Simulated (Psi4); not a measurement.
**UM06-L/def2-TZVP (sweep point 7) run of N2H3 (hydrazinyl radical)**

Aim: the vertical ionisation energy of N2H3 (hydrazinyl radical) at UM06-L/def2-TZVP (sweep point 7), from 2 runs. The job is set up through a Python script.

Program for the calculation: Psi4 1.11.

4 further runs of the same task are left out: 4 set aside as unsound or not needed.

## Step 1: The molecule

The species is N2H3 (5 atoms), meant as a doublet with charge 0. As SMILES, `[NH]N`. The coordinates come from a GFN2-xTB relaxation. This is one conformer, not always the lowest.

Bond lengths: N1–N2 1.335 Å, N1–H3 1.020 Å, N2–H4 1.011 Å, N2–H5 1.017 Å. Angles: N1–N2–H4 112.8°, N1–N2–H5 121.7°, N2–N1–H3 109.8°, H4–N2–H5 116.1°.

## Step 2: A single-point energy at UM06-L/def2-TZVP (sweep point 7)

Input file run.py:

```python
import psi4

psi4.set_memory('1600 MB')
psi4.set_num_threads(1)
psi4.set_output_file('h3n2.out', False)

geom = psi4.geometry("""
0 2
N     -0.33064538    -1.52213660     0.84519891
N     -0.23861572     0.47615429    -0.69141299
H      1.42060161    -1.86922260     1.57053248
H     -1.97111663     1.09188375    -1.20696808
H      1.11975722     1.82330225    -0.51735032
units au
symmetry c1
""")

options = {'basis': 'def2-TZVP', 'reference': 'uks', 'puream': True, 'scf_type': 'pk', 'dft_radial_points': 150, 'dft_spherical_points': 974, 'maxiter': 150}
psi4.set_options(options)

energy_value = psi4.energy("m06-l")
print(f'total energy {energy_value:.8f} hartree = {energy_value * 27.211386:.5f} eV')
```

Run with:

```
python run.py
```

h3n2.out:

```text
[...]
  Running in c1 symmetry.
[...]
  Nuclear repulsion =   36.700927768882657
[...]
  Multiplicity = 2
[...]
  Nalpha       = 9
  Nbeta        = 8
[...]
    Number of basis functions: 80
[...]
   @UKS iter   1:  -111.03551407958581   -2.12102e-01   8.76743e-03 ADIIS/DIIS
[...]
   @UKS iter  10:  -111.25439137271644   -1.03053e-08   2.05776e-07 DIIS
[...]
   @S^2 Observed:                7.550123074E-01
[...]
    Orbital Energies [Eh]
    ---------------------
    Alpha Occupied:
       1A    -14.219846     2A    -14.173799     3A     -0.951807
       4A     -0.704524     5A     -0.516390     6A     -0.443033
       7A     -0.352527     8A     -0.255758     9A     -0.142934
    Alpha Virtual:
      10A      0.030592    11A      0.066366    12A      0.101363
      13A      0.227085    14A      0.306299    15A      0.335918
      16A      0.346388    17A      0.361832    18A      0.388778
      19A      0.412951    20A      0.428915    21A      0.452396
      22A      0.484746    23A      0.520998    24A      0.572271
      25A      0.840481    26A      0.945831    27A      1.019258
[...]
  @UKS Final Energy:  -111.25439137271644
   => Energetics <=
    Nuclear Repulsion Energy =             36.7009277688826572
    One-Electron Energy =                -222.9979072924702166
    Two-Electron Energy =                  89.9491217777789132
    DFT Exchange-Correlation Energy =     -14.9065336269077857
    Empirical Dispersion Energy =           0.0000000000000000
    VV10 Nonlocal Energy =                  0.0000000000000000
    Total Energy =                       -111.2543913727164409
[...]
 Multipole Moments:
 ------------------------------------------------------------------------------------
     Multipole            Electronic (a.u.)      Nuclear  (a.u.)        Total (a.u.)
 ------------------------------------------------------------------------------------
 L = 1.  Multiply by 2.5417464519 to convert [e a0] to [Debye]
 Dipole X            :         -0.1926668            0.6373496            0.4446828
 Dipole Y            :         -0.2785473            1.1710979            0.8925506
 Dipole Z            :          0.0122951           -0.1721823           -0.1598873
 Magnitude           :                                                    1.0099274
[...]
```

On the terminal:

```text
total energy -111.25439137 hartree = -3027.38619 eV
```

It took 51 s on 1 thread of INTEL XEON PLATINUM 8581C at 2.10GHz (Emerald Rapids), shared host; peak memory 1.1 GiB.

## Step 3: The singlet cation at the same level

Input file h3n2.py:

```python
import psi4

psi4.set_memory('1600 MB')
psi4.set_num_threads(1)
psi4.set_output_file('run.log', False)

mol = psi4.geometry("""
1 1
N     -0.33064538    -1.52213660     0.84519891
N     -0.23861572     0.47615429    -0.69141299
H      1.42060161    -1.86922260     1.57053248
H     -1.97111663     1.09188375    -1.20696808
H      1.11975722     1.82330225    -0.51735032
units bohr
symmetry c1
""")

psi4.set_options({
    'reference': 'rks',
    'puream': True,
    'scf_type': 'pk',
    'dft_radial_points': 150,
    'dft_spherical_points': 974,
})

e_tot = psi4.energy("m06-l/def2-TZVP")
print(f'total energy {e_tot:.8f} hartree = {e_tot * 27.211386:.5f} eV')
```

Run with:

```
python h3n2.py
```

run.log:

```text
[...]
  Running in c1 symmetry.
[...]
  Nuclear repulsion =   36.700927768882657
[...]
  Multiplicity = 1
[...]
  Nalpha       = 8
  Nbeta        = 8
[...]
    Number of basis functions: 80
[...]
   @RKS iter   1:  -110.90413551504295   -8.07233e-02   4.56375e-03 ADIIS/DIIS
[...]
   @RKS iter   8:  -110.95564636201382   -3.62821e-08   8.26214e-07 DIIS
[...]
    Orbital Energies [Eh]
    ---------------------
    Doubly Occupied:
       1A    -14.599540     2A    -14.577699     3A     -1.297597
       4A     -1.034852     5A     -0.848580     6A     -0.778672
       7A     -0.678106     8A     -0.583968
[...]
  @RKS Final Energy:  -110.95564636201382
   => Energetics <=
    Nuclear Repulsion Energy =             36.7009277688826572
    One-Electron Energy =                -217.0316932184754819
    Two-Electron Energy =                  83.9074367079174550
    DFT Exchange-Correlation Energy =     -14.5323176203384428
    Empirical Dispersion Energy =           0.0000000000000000
    VV10 Nonlocal Energy =                  0.0000000000000000
    Total Energy =                       -110.9556463620138231
[...]
 Multipole Moments:
 ------------------------------------------------------------------------------------
     Multipole            Electronic (a.u.)      Nuclear  (a.u.)        Total (a.u.)
 ------------------------------------------------------------------------------------
 L = 1.  Multiply by 2.5417464519 to convert [e a0] to [Debye]
 Dipole X            :         -0.1030008            0.6373496            0.5343488
 Dipole Y            :         -0.3050117            1.1710979            0.8660862
 Dipole Z            :          0.0522878           -0.1721823           -0.1198945
 Magnitude           :                                                    1.0246993
[...]
```

Standard output:

```text
total energy -110.95564636 hartree = -3019.25692 eV
```

Wall time 30 s (1 thread of INTEL XEON PLATINUM 8581C at 2.10GHz (Emerald Rapids), shared host); peak memory 1.1 GiB.

## Step 4: Outcome

At UM06-L/def2-TZVP (sweep point 7):

```
                                          quantity          value
                        doublet N2H3: total energy  -111.25439 Eh
                       doublet N2H3: dipole moment         2.57 D
  doublet N2H3: HOMO energy (highest over α and β)       -3.89 eV
   doublet N2H3: LUMO energy (lowest over α and β)       -1.67 eV
                                doublet N2H3: ⟨S²⟩          0.755
                      singlet cation: total energy  -110.95565 Eh
                       singlet cation: HOMO energy      -15.89 eV
                       singlet cation: LUMO energy      -12.30 eV
                     singlet cation: HOMO–LUMO gap        3.59 eV
vertical ionisation energy (to the singlet cation)       8.129 eV
```

**Reading.** Removing an electron at fixed nuclei costs 8.13 eV (784 kJ/mol). Only the singlet of the ionised species was computed; a triplet could lie lower.
